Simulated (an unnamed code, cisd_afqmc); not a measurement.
Species: Ga, charge 0, doublet.

Total energies in hartree (unnamed code, AFQMC by cisd_afqmc). Open shells are spin-unrestricted; no spin-orbit coupling. Correlated methods leave the cores frozen (noble-gas shells, and filled d and f shells in the p block). No relativity. AFQMC/CISD: phaseless, guided by CISD from CCSD amplitudes; bars are statistical, one sigma. Outlying blocks are dropped, and bars are widened where a walk drifts. Over all cases where full CI ran beside it in this data, AFQMC minus full CI had a median of +0.1 mEh and passed +0.4 mEh in a tenth of the cases. Where a partner has so few electrons that a lower coupled-cluster level is exact, that level stands in.

```csv
species,HF/aug-cc-pVTZ,CCSD(T)/aug-cc-pVTZ,HF/aug-cc-pVQZ,CCSD(T)/aug-cc-pVQZ,AFQMC/CISD/aug-cc-pVQZ
1: Ga (doublet),-1923.26202,-1923.30967,-1923.26423,-1923.31355,-1923.31380 ± 0.00004
2: Ga+ (singlet),-1923.05774,-1923.09478,-1923.05952,-1923.09762,-1923.09762
```

Task: Work out the first ionisation energy (Ga+ (singlet) against Ga (doublet)) in eV: take Hartree-Fock from aug-cc-pVQZ, extrapolate the CCSD(T) correlation energy as X^-3 (X = 3, 4), and add AFQMC/CISD - CCSD(T) in aug-cc-pVQZ. 1 hartree = 27.211 eV.

Result: 
Species 1: correlation (64·(-0.04932) - 27·(-0.04765))/37 = -0.05054; step -0.00025; E1 = -1923.26423 + (-0.05054) + (-0.00025) = -1923.31502
Species 2: correlation (64·(-0.03810) - 27·(-0.03704))/37 = -0.03887; step +0.00000; E2 = -1923.05952 + (-0.03887) + (+0.00000) = -1923.09839
-1·E1 +1·E2 = 0.21663 hartree = 5.89 eV. The statistical bar, 0.00004 hartree from Ga alone, is well below 0.01 eV. Measured: 6.00 eV (NIST values in pymatgen's periodic table), between the lowest fine-structure levels. The composite differs from it by -0.10 eV; core, relativistic and spin-orbit terms are not in it.
